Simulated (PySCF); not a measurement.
**Structure revision by computed shifts**

A compound C₃H₃NO gives the data below (simulated from a calculation) and was assigned the structure `c1cnoc1`.

$^{13}$C{$^{1}$H} NMR (computed): δ 183.3 (C), 118.9 (C), 35.2 (CH3).

$^{1}$H NMR (500 MHz, computed): δ 2.44 (s, 3H).

All values are calculated (PySCF): B97-2/pcSseg-2 with gauge-including orbitals, coordinates at the PBE0-D3(BJ)/def2-TZVP level. No relativistic terms, no solvent, one conformer, rapidly exchanging positions averaged.

δ = σ(ref) − σ, references computed at the same level: TMS for $^{1}$H (σ = 31.64 ppm) and $^{13}$C (σ = 185.38 ppm).

Question: Compare with the shifts computed for the proposed structure, pairing carbons in order of shift.

Answer: Atom-mapped SMILES (the numbers label the heavy atoms): `[cH:1]1[cH:2][n:3][o:4][cH:5]1` (H(Xn): hydrogen on atom n).

```tsv
atom	computed for proposal	given list	difference
C5	164.3	183.3	-19.0
C2	154.8	118.9	+35.9
C1	108.1	35.2	+72.9
```

The rms difference is 48.2 ppm and the largest +72.9 ppm at C1 (aromatic CH). The carbon types in order of shift don't match either: CH, CH, CH for the proposal against C, C, CH3 in the data. The proposal doesn't fit.

Question: Which isomer fits?

Answer: `CC(=O)C#N`.

Carbon types of the structure: 2 × C, 1 × CH3, which accounts for all hydrogens. δC 183.3: acyl cyanide carbonyl carbon. δC 118.9: nitrile carbon; this is the usual window of a C≡N carbon, which has no attached hydrogen. δC 35.2: methyl carbon α to a carbonyl; the adjacent C=O deshields it moderately. δH 2.44: hydrogen on a methyl carbon α to a carbonyl; α to C=O.

Other isomers checked: c1cocn1 (rms 61.5 ppm).

The data come from this structure; uniqueness wasn't tested.

Shifts are as computed. Against solution values, carbons near 30 ppm lie about +3 ppm off and those near 130 ppm about +7 ppm. Of 1211 compounds with measured shifts, 218 miss one by over three times the rms of a fit or turn the order of signals round; such compounds aren't used in these exercises.

Cost: 3 timed runs behind this (B97-2/pcSseg-2 NMR shielding; inputs of 8 atoms) needed 13 to 26 s of wall time each, on one thread of various AMD EPYC and Arm Neoverse processors. The hosts were shared with other jobs.
